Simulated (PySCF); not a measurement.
Spectrum to structure. Level of theory: PySCF, TDDFT PBE0/def2-SVPD, vertical, gas phase, core orbitals frozen in the response. Geometries: GFN2-xTB, one conformer each.

```json
{"state": "S1", "ν̃ (cm⁻¹)": "45230", "f": "0.053", "main configurations (H = HOMO, L = LUMO)": "H→L (86%), H-1→L (11%)"}
{"state": "S2", "ν̃ (cm⁻¹)": "48740", "f": "0.019", "main configurations (H = HOMO, L = LUMO)": "H→L+2 (91%)"}
{"state": "S3", "ν̃ (cm⁻¹)": "49340", "f": "0.026", "main configurations (H = HOMO, L = LUMO)": "H→L+1 (86%)"}
{"state": "S4", "ν̃ (cm⁻¹)": "53020", "f": "0.097", "main configurations (H = HOMO, L = LUMO)": "H-1→L (69%), H→L (8%)"}
{"state": "S5", "ν̃ (cm⁻¹)": "54940", "f": "0.017", "main configurations (H = HOMO, L = LUMO)": "H→L+3 (81%)"}
{"state": "S6", "ν̃ (cm⁻¹)": "56190", "f": "0.026", "main configurations (H = HOMO, L = LUMO)": "H-1→L+1 (49%), H-1→L+2 (41%)"}
{"state": "S7", "ν̃ (cm⁻¹)": "57170", "f": "0.011", "main configurations (H = HOMO, L = LUMO)": "H→L+4 (92%)"}
{"state": "S8", "ν̃ (cm⁻¹)": "57770", "f": "0.073", "main configurations (H = HOMO, L = LUMO)": "H-1→L+1 (42%), H-1→L+2 (38%)"}
```

Triplets computed (Tamm–Dancoff): 4.05, 5.16, 5.27 eV.

Orbital energies (eV): HOMO-3 -9.56, HOMO-2 -8.95, HOMO-1 -7.48, HOMO -6.55, LUMO 0.13, LUMO+1 0.70, LUMO+2 0.72.

Task: Which structure fits? All have the formula C5H9P.
A. `C#CP(C)CC`
B. `C#CPC(C)C`
C. `C1(C)PCCC=1`
D. `C1CC1P1CC1`

Result: C. Its S1 lies at 5.61 eV; the nearest of the others has S1 at 5.35 eV. S1 is HOMO→LUMO (86%), HOMO-1→LUMO (11%). Löwdin shares by element: HOMO carbon 37% or more, phosphorus 35%, hydrogen 8% or more (atoms not listed hold the other 20%); LUMO carbon 52% or more, phosphorus 14%, hydrogen 8% or more (atoms not listed hold the other 25%). At the same level the other candidates give, for their lowest levels:
- `C#CPC(C)C`: 5.35 eV (f 0.017); 6.05 eV (f 0.040); 6.56 eV (f 0.030); 6.63 eV (f 0.012); 6.82 eV (f 0.038); T1 4.68 eV; HOMO -6.92, LUMO -0.08 eV
- `C1CC1P1CC1`: 6.56 eV (f 0.005); 6.65 eV (f 0.035); 6.67 eV (f 0.009); 7.06 eV (f 0.017); 7.10 eV (f 0.056); T1 5.45 eV; HOMO -7.14, LUMO 0.63 eV
- `C#CP(C)CC`: 5.34 eV (f 0.023); 5.87 eV (f 0.084); 6.54 eV (f 0.017); 6.63 eV (f 0.025); 6.83 eV (f 0.042); T1 4.72 eV; HOMO -6.72, LUMO 0.07 eV

Cost: 4 timed runs behind this (TDDFT PBE0/def2-SVPD; inputs of 15 atoms) needed 25 to 86 s of wall time each, on one thread of Arm Neoverse V2 (where recorded). Some hosts were shared with other jobs, which can slow a run.
